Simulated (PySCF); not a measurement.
## Atomic charges by several schemes

Species: C3H3N3.
Atom-mapped SMILES: `[cH:1]1[cH:2][n:3][n:4][cH:5][n:6]1` (hydrogens: H7 on C1; H8 on C2; H9 on C5)

Geometry (GFN2-xTB, Å), atoms numbered from 1 in this order:
```xyz
9
C3H3N3 angstrom
C     -0.823   -0.696    0.061
C     -1.000    0.680   -0.106
N      0.044    1.486   -0.180
N      1.243    0.986   -0.093
C      1.383   -0.314    0.067
N      0.394   -1.199    0.149
H     -1.650   -1.390    0.122
H     -1.971    1.144   -0.182
H      2.393   -0.693    0.137
```

Density: PBE0/pcSseg-1 (PySCF); schemes: Mulliken, IAO, Hirshfeld and ESP-fitted. Geometry: GFN2-xTB; no solvent, vibrations or thermal averaging.

Task: Do the Mulliken, IAO, Hirshfeld and ESP-fitted schemes agree on where the charge is highest?

Result: The schemes don't all agree: Mulliken C5 (+0.275); IAO H9 (+0.177); Hirshfeld C5 (+0.080); ESP-fitted C5 (+0.963).

Task: For which atoms does the sign change between the 4 schemes (beyond +0.03 e in one, beyond −0.03 e in another)?

Result: C2 and H9. Atomic charges aren't observables, and each scheme defines them in its own way.

Task: Tabulate the Mulliken, IAO, Hirshfeld and ESP-fitted charges.

Result: In e:

```csv
atom,environment,Mulliken,IAO,Hirshfeld,ESP-fitted
C1,aromatic CH next to a ring nitrogen,+0.116,-0.004,+0.041,+0.340
C2,aromatic CH next to a ring nitrogen,+0.061,-0.060,+0.016,+0.142
N3,pyridine-type nitrogen,-0.199,-0.121,-0.086,-0.165
N4,pyridine-type nitrogen,-0.239,-0.169,-0.107,-0.539
C5,aromatic CH next to a ring nitrogen,+0.275,+0.094,+0.080,+0.963
N6,pyridine-type nitrogen,-0.391,-0.265,-0.145,-0.723
H7,aromatic hydrogen,+0.123,+0.171,+0.068,+0.051
H8,aromatic hydrogen,+0.119,+0.176,+0.068,+0.029
H9,aromatic hydrogen,+0.136,+0.177,+0.067,-0.099
```

Mean size of the charges over all atoms: ESP-fitted 0.339 e, Mulliken 0.184 e, IAO 0.137 e, Hirshfeld 0.075 e. Each set sums to the total charge, 0, to within 0.001 e. The Hirshfeld scheme divides the density at each point in proportion to the densities of the neutral, spherically averaged free atoms. The Mulliken scheme gives each basis function's population to the atom it is centred on and halves the overlap population of two atoms between them.

Task: How closely do the schemes follow one another over all atoms?

Result: Correlation coefficient and root-mean-square difference: Mulliken with Hirshfeld 0.98, 0.128 e; IAO with Hirshfeld 0.94, 0.083 e; Mulliken with IAO 0.88, 0.103 e; Mulliken with ESP-fitted 0.87, 0.298 e; Hirshfeld with ESP-fitted 0.78, 0.400 e; IAO with ESP-fitted 0.59, 0.391 e.

Task: Sum the charges by element.

Result: 
```csv
element,atoms,Mulliken,IAO,Hirshfeld,ESP-fitted
C,3,+0.451,+0.030,+0.136,+1.445
N,3,-0.829,-0.555,-0.338,-1.426
H,3,+0.378,+0.524,+0.202,-0.019
```

Task: How many electrons does the Hirshfeld scheme count on N4?

Result: Z − q = 7 − (-0.107) = 7.107.

Time and hardware: the PBE0/pcSseg-1 NMR shielding run behind this (9 atoms in its input) took 10 s (wall time) on one thread (processor not recorded).
